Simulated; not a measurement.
The input, for the program:

```yaml
crystal:
  periodic: [false, false, false]
  atoms:
    - {symbol: N, position_ang: [0.000000, 0.000000, 0.000000]}
    - {symbol: S, position_ang: [0.000000, 0.000000, 1.831000]}
basis:
  gaussian: {orbitals: cc-pVDZ}
magnetization: {spin_polarized: false, initial_magnetization: 1}
correlation: {method: ccsd_t, frozen_orbitals: {"N": 20}}
output: {forces: true}
```

```sh
$ dft run in.yaml --threads 1 --pin off --events-out ev --progress --plain --max-ram 2393MiB
```

(1) One thing in this input was set wrong on purpose, beside settings that are merely unusual. What is the gravest fault, and what does the program do?

Results:

(1) Wrong frozen-orbital counts. How the run ends: refused.
```
Error: "frozen_orbitals" has no count for S
```

The CCSD(T)/cc-pVDZ run behind this (2 atoms in its input) lasted 0.03 s of wall time on one thread of AMD EPYC 9R45. The host was shared with other jobs. The program was a development build.
